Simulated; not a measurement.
Reaction: H2S (sulfane, SMILES S) + H+ → H3S+ (SMILES [SH3+])
Each species at its own B3LYP-D3(BJ)/def2-TZVP minimum.

Wanted: proton affinity (0 K, harmonic B3LYP-D3(BJ) zero-point energies), positive where energy is released, in kcal/mol. Radicals and triplets start from unrestricted determinants; spin-orbit coupling is neglected. CBS(X,Y): correlation extrapolated as X^-3, Hartree-Fock from the larger set (Q,5: extrapolated as (X+1)exp(-9√X)). A bracket is a step between two methods taken in the basis named. The functionals are non-relativistic, so their misses hold any scalar relativity. 'core' is core correlation in cc-pwCVTZ (1s frozen past Ne), 'X2C' scalar relativity in cc-pVTZ-DK, both at CCSD(T).

CCSD(T)/CBS(cc-pV(Q+d)Z,cc-pV(5+d)Z) + [CCSDT(Q) - CCSD(T)]/cc-pV(Q+d)Z + [CCSDTQ - CCSDT(Q)]/cc-pV(D+d)Z + core + X2C gives 167.5 kcal/mol.

Task: What does PBE/def2-TZVPD give here, and how do the other levels compare?

Result: PBE gives 168.0 kcal/mol, 0.5 kcal/mol above it. Differences of the others: r2SCAN/def2-TZVPD 1.0; wB97M-V/def2-TZVPD -2.3; CCSD(T)/CBS(cc-pV(Q+d)Z,cc-pV(5+d)Z) + core + X2C 0.0 kcal/mol. Nearer than PBE: CCSD(T)/CBS(cc-pV(Q+d)Z,cc-pV(5+d)Z) + core + X2C.
